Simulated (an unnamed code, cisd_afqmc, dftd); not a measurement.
System: HCl, charge 0, singlet. HCl (SMILES Cl).
B3LYP-D3(BJ)/def2-TZVP minimum from the unnamed code:
```xyz
2

Cl     0.0000     0.0000    -0.0712
H      0.0000     0.0000     1.2108
```
Charge 0, spin multiplicity 1.

Property: enthalpy of formation at 298 K (by atomisation, with harmonic B3LYP-D3(BJ) thermal terms and the atoms' measured values of the G2/97 table; no spin-orbit terms), in kcal/mol. UHF or UKS for unpaired electrons; spin-orbit terms are left out. Correlated methods leave the cores frozen. Rows without X2C or -DK are non-relativistic. The Monte Carlo rows (phaseless AFQMC, CISD trial, step 0.005/hartree) carry one-sigma bars that omit the constraint's bias. Outlying blocks are dropped, and bars are widened where a walk drifts. Over all cases where full CI ran beside it in this data, AFQMC minus full CI had a median of +0.1 mEh and passed +0.4 mEh in a tenth of the cases. CBS(X,Y): correlation extrapolated as X^-3, Hartree-Fock from the larger set (Q,5: extrapolated as (X+1)exp(-9√X)). A bracket is a step between two methods taken in the basis named. Functionals run without relativity, which enters their misses. Double hybrids freeze cores in their MP2 part. 'core' is core correlation in cc-pwCVTZ (1s frozen past Ne), 'X2C' scalar relativity in cc-pVTZ-DK, both at CCSD(T). Full CI freezes restricted core orbitals, also for open shells; the composite that ends in it estimates full CI at the basis-set limit. Where a partner has so few electrons that a lower coupled-cluster level is exact, that level stands in.

Measured: -22.0 kcal/mol, -92.2 kJ/mol (Active Thermochemical Tables 1.112 (ions: stationary electron), as tabulated in the package chemicals); atomic spin-orbit terms, which the calculations lack, would raise the computed values.

```
level                                                                                                                            program  enthalpy of formation at 298 K (kcal/mol)  error against that value
-------------------------------------------------------------------------------------------------------------------  -------------------  -----------------------------------------  ------------------------
HF/cc-pV(D+d)Z                                                                                                                   unnamed                                        8.5                      30.5
HF/cc-pV(Q+d)Z                                                                                                                   unnamed                                        7.4                      29.4
r2SCAN-D3(BJ)/def2-TZVPD                                                                                                 unnamed + dftd3                                      -21.6                       0.4
B2PLYP-D4/def2-TZVPD                                                                                                     unnamed + dftd4                                      -19.7                       2.3
B2GP-PLYP-D4/def2-TZVPD                                                                                                  unnamed + dftd4                                      -19.3                       2.7
B2GP-PLYP/def2-TZVPD                                                                                                             unnamed                                      -19.3                       2.7
MP2/cc-pV(T+d)Z                                                                                                                  unnamed                                      -20.5                       1.5
MP2/cc-pV(Q+d)Z                                                                                                                  unnamed                                      -22.5                      -0.5
MP2/CBS(cc-pV(Q+d)Z,cc-pV(5+d)Z)                                                                                                 unnamed                                      -23.9                      -1.9
CCSD/cc-pV(Q+d)Z                                                                                                                 unnamed                                      -20.4                       1.6
CCSD/CBS(cc-pV(T+d)Z,cc-pV(Q+d)Z)                                                                                                unnamed                                      -21.5                       0.5
AFQMC/CISD/cc-pV(T+d)Z                                                                                                        cisd_afqmc                                -20.4 ± 0.1                       1.6
FCI/cc-pV(D+d)Z                                                                                                                  unnamed                                      -14.9                       7.1
CCSD(T)/CBS(cc-pV(Q+d)Z,cc-pV(5+d)Z) + [AFQMC/CISD - CCSD(T)]/cc-pV(T+d)Z + core + X2C                              unnamed + cisd_afqmc                                -23.4 ± 0.1                      -1.4
CCSD(T)/CBS(cc-pV(Q+d)Z,cc-pV(5+d)Z) + [CCSDT(Q) - CCSD(T)]/cc-pV(5+d)Z + [FCI - CCSDT(Q)]/cc-pV(D+d)Z + core + X2C              unnamed                                      -23.0                      -1.0
```
